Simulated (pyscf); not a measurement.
Structures and frequencies: ωB97X-D3(BJ)/def2-SVP in PySCF.

Question: PBE/def2-TZVP puts the barrier of `[ClH]` + `[NH2][Ge]([Cl])[Cl]` [doublet] → `[Cl][Ge]([Cl])[Cl]` [doublet] + `[NH3]` (four-centre exchange; doublet surface; Cl–H, Ge–N broken, Cl–Ge, H–N formed) at -4.1 kcal/mol and the reaction energy at -13.0 kcal/mol, from the separated reactants. What do B3LYP-D3(BJ)/def2-TZVP, M06-2X/def2-TZVP, ωB97M-D3(BJ)/def2-TZVP give on the same structures?

Answer: B3LYP-D3(BJ): ΔE‡ = -2.2 kcal/mol, ΔE = -12.9 kcal/mol; M06-2X: ΔE‡ = -1.2 kcal/mol, ΔE = -12.3 kcal/mol; ωB97M-D3(BJ): ΔE‡ = 0.0 kcal/mol, ΔE = -12.3 kcal/mol. PBE's barrier lies under all of them, by 1.9 to 4.1 kcal/mol. Its reaction energy lies within 1 kcal/mol of all of them. On the product side the descent ends in an adduct with a Ge–N contact (not fully relaxed), 14.8 kcal/mol under the separated species and 27.3 kcal/mol under the saddle at ωB97X-D3(BJ)/def2-TZVP. At PBE, B3LYP-D3(BJ), M06-2X the saddle lies under the separated reactants, which points to a path from their complex (located at ωB97X-D3(BJ) alone). What is counted as broken (Ge–N) persists as a longer contact in the product adduct; parting that adduct is a step of its own. One saddle was located; it need not be the lowest between these sides. Elements up to Kr have no core potential and no relativistic terms here.
